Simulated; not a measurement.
The input, for the program:

```yaml
crystal:
  periodic: [false, false, false]
  atoms:
    - {symbol: Ge, position_ang: [0.000000, 0.000000, 0.000000]}
    - {symbol: H, position_ang: [0.980597, 1.806267, 1.803936]}
    - {symbol: H, position_ang: [-0.995550, -1.798868, 1.803140]}
    - {symbol: H, position_ang: [-0.976964, 1.800838, -1.811321]}
    - {symbol: H, position_ang: [0.991917, -1.808237, -1.795755]}
basis:
  gaussian: {orbitals: 6-31G}
total_charge: 1
magnetization: {spin_polarized: false, initial_magnetization: 1}
correlation: {method: bccd_t, electrons: all}
```

```sh
$ dft run in.yaml --threads 1 --pin off --events-out ev --progress --plain --max-ram 2393MiB
```

Roughly how long does this take on 1 thread of Arm Neoverse V2, shared host, and how much host memory?

1.7 min wall and 0.18 GiB.

```
390 factors; integrals over basis functions are off by at most 4.8e-4 eV
mean field evaluation 1: about -56504.0857 eV, gradient 3.5e0 eV
mean field evaluation 2: about -56504.0845 eV, gradient 3.5e0 eV
mean field evaluation 4: about -56504.2412 eV, gradient 7.3e-1 eV
mean field evaluation 8: about -56504.2514 eV, gradient 8.5e-3 eV
mean field evaluation 16: about -56504.4694 eV, gradient 1.1e0 eV
mean field evaluation 32: about -56504.2514 eV, gradient 3.4e-3 eV
mean field evaluation 64: about -56504.2514 eV, gradient 1.9e-2 eV
mean field evaluation 96: about -56505.5791 eV, gradient 3.2e-1 eV
mean field evaluation 128: about -56501.2869 eV, gradient 1.8e0 eV
mean field evaluation 160: about -56502.3710 eV, gradient 9.0e-4 eV
...
cycle  28  -11.31641278 eV  change   -4.3e-4 eV  update   4.4e-4
cycle  29  -11.31650450 eV  change   -9.2e-5 eV  update   2.6e-4
cycle  30  -11.31668078 eV  change   -1.8e-4 eV  update   1.7e-4
cycle  31  -11.31679900 eV  change   -1.2e-4 eV  update   1.3e-4
cycle  32  -11.31687869 eV  change   -8.0e-5 eV  update   1.0e-4
cycle  33  -11.31694564 eV  change   -6.7e-5 eV  update   8.0e-5
cycle  34  -11.31694975 eV  change   -4.1e-6 eV  update   6.4e-5
cycle  35  -11.31708798 eV  change   -1.4e-4 eV  update   5.3e-5
cycle  36  -11.31711947 eV  change   -3.1e-5 eV  update   3.1e-5
cycle  37  -11.31716205 eV  change   -4.3e-5 eV  update   1.9e-5
perturbative correction -0.15295528 eV, -0.0056210028 hartree
WARN: the results are in doubt because among natural orbitals full CI differs from the method by -0.113 eV
Total energy: -56517.05230038 eV, -2076.9633634050 hartree
In doubt: among natural orbitals full CI differs from the method by -0.113 eV
```
